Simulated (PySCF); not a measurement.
Spectrum to structure. Theory: TDDFT CAM-B3LYP/def2-SVPD, vertical, gas phase, core orbitals frozen in the response in PySCF 2.14.0, density-fitted response routines. Geometries: GFN2-xTB, one conformer each.

```csv
state,ν̃ (cm⁻¹),f,"main configurations (H = HOMO, L = LUMO)"
S1,45070,0.0065,"H→L (39%), H→L+2 (36%), H→L+3 (9%)"
S2,49560,0.031,"H→L+1 (44%), H→L (35%), H→L+2 (13%)"
S3,54990,0.010,"H→L+1 (42%), H→L+2 (39%)"
S4,59740,0.012,"H→L+3 (50%), H→L+5 (28%), H→L (15%)"
S5,61230,0.029,"H→L+4 (79%), H→L+6 (17%)"
S6,62880,0.070,"H→L+5 (37%), H→L+3 (23%), H→L+8 (22%)"
S7,65470,0.0043,"H-1→L (37%), H→L+7 (29%), H→L+13 (9%)"
S8,66860,0.068,"H→L+6 (53%), H-1→L (28%), H→L+4 (8%)"
```

Problem. Which structure fits? All have the formula C5H10S.
A. `SC1CCCC1`
B. `C[C@@H]1CCCS1`
C. `CCC[C@@H]1CS1`

Solution. A. Its S1, at 5.59 eV, is the highest among the candidates; the nearest of the others has S1 at 5.15 eV. S1 is HOMO→LUMO (39%), HOMO→LUMO+2 (36%), HOMO→LUMO+3 (9%). Löwdin shares by element: HOMO sulfur 74%, carbon 12% or more, hydrogen 6% or more; LUMO sulfur 27%, carbon 17% or more, hydrogen 8% or more (atoms not listed hold the other 48%). At the same level the other candidates give, for their lowest levels:
- `C[C@@H]1CCCS1`: 5.15 eV (f 0.000); 6.01 eV (f 0.033); 6.34 eV (f 0.004); 6.52 eV (f 0.027); 7.08 eV (f 0.011); T1 4.72 eV; HOMO -7.48, LUMO 1.31 eV
- `CCC[C@@H]1CS1`: 4.91 eV (f 0.000); 6.14 eV (f 0.025); 6.53 eV (f 0.041); 6.84 eV (f 0.033); 7.24 eV (f 0.008); T1 4.50 eV; HOMO -7.84, LUMO 1.07 eV
Triplets come from the Tamm–Dancoff approximation.

Time and hardware: 3 timed runs behind this (TDDFT CAM-B3LYP/def2-SVPD; inputs of 16 atoms) took 29 to 86 s of wall time each, on one thread (processor not recorded).
